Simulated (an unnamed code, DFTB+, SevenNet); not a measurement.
# Cohesive energy of rhombohedral A7 As: levels of theory against measurement

Reference value: 2.96 eV/atom (measured, 0 K, copied from a table, unchecked, 0 K, 1 atm; zero-point vibration energy not added; as tabulated in Kittel's textbook).

| level (code) | value (eV/atom) | cell (Å³/atom) | difference (eV/atom) |
|---|---|---|---|
| GFN1-xTB as cut by DFTB+ | 5.52 | 19.36 | +2.56 |
| SevenNet-0 | 3.30 | 23.57 | +0.34 |
| LDA (unnamed code) | 3.99 | 20.38 | +1.03 |
| PBE (unnamed code) | 2.97 | 22.79 | +0.01 |
| r²SCAN (unnamed code) | 2.87 | 28.43 | -0.09 |
| PBE0 (unnamed code) | 2.77 | 31.12 | -0.19 |

Leaving aside GFN1-xTB as cut by DFTB+ (doubt noted below), SevenNet-0 (doubt noted below): Once the reference is moved by up to 0.20 eV/atom (a margin picked here for doubts on the reference and the settings, and for temperature and zero-point motion) and values within 0.03 eV/atom count as equal, the nearest can be PBE (+0.01 eV/atom), r²SCAN (-0.09 eV/atom) or PBE0 (-0.19 eV/atom). Farthest off among them: LDA (+1.03 eV/atom). Within 0.5 eV/atom: PBE, r²SCAN, PBE0.

The measured value isn't corrected to a static lattice, so vibrations enter the comparison.  GFN1-xTB as cut by DFTB+: the free atoms are run in the same model without spin. GFN1-xTB as cut by DFTB+: the method was fitted mainly to molecules. GFN1-xTB as cut by DFTB+: codes differ in how they cut the long-range tail of xTB's charge interaction in a crystal, so the value belongs to this code. SevenNet-0: free atoms can lie outside what these potentials were trained on. LDA: LDA has no dispersion term either, though it tends to give short spacings of layers, chains or molecules. PBE, r²SCAN, PBE0: the relaxed cell lies over 5 % above the published volume, where the minimum can be shallow. r²SCAN, PBE0: the layers have moved far apart and a gap has opened (0.63 and 2.44 eV), while real arsenic is a semimetal, so their closeness to the measured energy doesn't show that they describe its bonding well. PBE, r²SCAN, PBE0: the cell comes from a level without a dispersion term, which matters for the spacing of layers, chains or molecules. Each level is taken at its own relaxed cell. Cutoffs and k meshes differ between the levels. The unnamed code's density-functional and Hartree–Fock values are scalar-relativistic unless marked +SOC, with PAW data made under PBE.

Machine-learned potentials (SevenNet-0) are trained on DFT data: a solid inside that data is no test of them.

Differences are worked out from the printed values.

The unnamed code is an electronic-structure program.
